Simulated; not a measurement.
A nudged elastic band was laid between two geometries of CH₄BF (7 atoms, charge 0, multiplicity 1).

All numbers below come from RKS r2SCANh-D4/def2-SVP.

| Quantity | Value |
| --- | --- |
| movable images | 7 |
| climbing image | yes |
| spring | 5.0 eV/Å² |
| optimiser | quadratic models (default) |
| start path | through a guess of the saddle point |
| force threshold | 0.03 eV/Å |
| iteration limit | 60 |
| end points | relaxed |

Initial state:

```xyz
7
Properties=species:S:1:pos:R:3
B 0.265 -0.019 0.371
H -0.074 -0.293 1.501
C 1.750 0.025 -0.091
H 2.192 -0.978 0.033
H 1.885 0.346 -1.132
H 2.335 0.680 0.574
F -0.715 0.239 -0.486
```

Final state:

```xyz
7
Properties=species:S:1:pos:R:3
B -1.552 -0.202 0.145
H 1.408 0.292 1.199
C 2.038 0.099 0.323
H 1.875 -0.927 -0.028
H 1.783 0.804 -0.477
H 3.091 0.226 0.598
F -1.004 -0.291 -0.990
```

Task: Which bonds break or form, and what moves?

Result: Bonds broken: B1–H2, B1–C3. Bonds formed: H2–C3. CH4BF becomes BF + CH4.

Task: What energy profile does the band end with?

Result: The forces met the threshold. The highest image is number 4 of 0 to 8, 4.49 eV above the first end and 1.92 eV above the last; the last end lies 2.58 eV above the first. Neighbouring images differ by up to 2.8 eV, so the band resolves the path poorly. A vibrational analysis at the climbing image gives one clearly imaginary mode, 1511i cm⁻¹: a first-order saddle point. The orbitals stay closed-shell, which can raise the energy where a bond breaks towards radicals; this wasn't checked here.

```
image  path coordinate (Å)  energy (eV)  B1–H2 (Å)  B1–C3 (Å)  H2–C3 (Å)
    0                 0.00         0.00       1.21       1.56       2.44
    1                 0.57         0.01       1.21       1.56       2.46
    2                 1.14         0.04       1.20       1.55       2.40
    3                 1.72         1.71       1.16       1.60       1.91
    4                 2.29         4.49       1.23       2.00       1.50
    5                 2.78         3.29       1.59       2.37       1.17
    6                 3.27         2.72       2.11       2.85       1.10
    7                 3.76         2.59       2.64       3.29       1.10
    8                 4.25         2.58       3.18       3.61       1.10
```

Task: What is the geometry of the highest image?

Result: 
```xyz
7
Properties=species:S:1:pos:R:3
B -0.241 0.045 0.432
H 0.714 0.316 1.161
C 1.734 0.023 0.096
H 1.808 -1.029 -0.214
H 1.734 0.708 -0.763
H 2.533 0.280 0.803
F -0.644 -0.343 -0.744
```

The run took 4.8 min on 1 thread of Arm Neoverse V1, on a shared host, peak memory 0.13 GiB.
